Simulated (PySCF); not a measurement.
Isomers of C5H8O side by side.

PySCF, B3LYP/def2-SVPD, density fitting, gas phase; each molecule at its own PBE0-D3(BJ)/def2-SVP geometry, one conformer. Singlet excitations by full TDDFT with frozen cores, triplets by Tamm–Dancoff TDDFT and ionisation energies by ΔSCF, from the lowest of the holes tried. 

Torsions of the conformers computed, which needn't be the lowest (atom-mapped SMILES):
- `[CH3:1][C:2](=[O:3])[CH:4]1[CH2:5][CH2:6]1`: C1–C2–C4–C5 -150°
- `[CH2:1]=[C:2]([CH3:3])[C:4]([CH3:5])=[O:6]`: C1–C2–C4–C5 1°
- `[CH3:1][O:2][C@@H:3]1[C@@H:4]2[CH2:5][C@H:6]12`: C1–O2–C3–C4 -77°

The conformers of `C1C[C@@H]2O[C@@H]2C1` and `O=C1CCCC1` aren't listed.

Reference: `C1C[C@@H]2O[C@@H]2C1`, with HOMO energy -7.41 eV, LUMO energy 0.50 eV, lowest singlet excitation 7.06 eV, lowest triplet excitation 6.93 eV, mean polarisability 58.6 au and vertical ionisation energy 9.85 eV.

Changes against it:

| molecule | Δ electronic energy (kcal/mol) | Δ HOMO energy (eV) | Δ LUMO energy (eV) | Δ lowest singlet excitation (eV) | Δ lowest triplet excitation (eV) | Δ mean polarisability (au) | Δ vertical ionisation energy (eV) |
| --- | --- | --- | --- | --- | --- | --- | --- |
| O=C1CCCC1 | -26.7 | +0.55 | -1.36 | -2.82 | -3.20 | +1.7 | -0.56 |
| CO[C@@H]1[C@@H]2C[C@@H]21 | +38.0 | +0.30 | +0.08 | -0.30 | -0.27 | +2.5 | -0.52 |

Rows whose labels were lost:

```json
{"row": "P", "Δ electronic energy (kcal/mol)": "-15.2", "Δ HOMO energy (eV)": "+0.27", "Δ LUMO energy (eV)": "-2.37", "Δ lowest singlet excitation (eV)": "-3.36", "Δ lowest triplet excitation (eV)": "-3.72", "Δ mean polarisability (au)": "+7.3", "Δ vertical ionisation energy (eV)": "-0.37"}
{"row": "Q", "Δ electronic energy (kcal/mol)": "-8.9", "Δ HOMO energy (eV)": "+0.35", "Δ LUMO energy (eV)": "-1.22", "Δ lowest singlet excitation (eV)": "-2.53", "Δ lowest triplet excitation (eV)": "-2.91", "Δ mean polarisability (au)": "+3.6", "Δ vertical ionisation energy (eV)": "-0.40"}
```

**Question.** Which row belongs to which of `CC(=O)C1CC1` and `C=C(C)C(C)=O`?

**Answer.** P = `C=C(C)C(C)=O` and Q = `CC(=O)C1CC1`. P and Q are told apart most clearly by the LUMO energy (-2.37 against -1.22 eV).

**Question.** Which row has the smallest HOMO–LUMO gap and which the largest, and does the HOMO or the LUMO shift more there?

**Answer.** Smallest, counted from the reference: P, -2.64 eV (HOMO +0.27, LUMO -2.37), the larger shift being that of the LUMO. Largest: `CO[C@@H]1[C@@H]2C[C@@H]21`, -0.22 eV (HOMO +0.30, LUMO +0.08), the larger shift being that of the HOMO. The gap of the reference itself lies above all of them.

Cost: 5 timed runs behind this (TDDFT B3LYP/def2-SVPD; inputs of 14 atoms) needed 31 s to 1.7 min of wall time each (median 78 s), on one thread of Arm Neoverse V1 or Intel Xeon 6975P-C (where recorded). Some hosts were shared with other jobs, which can slow a run.
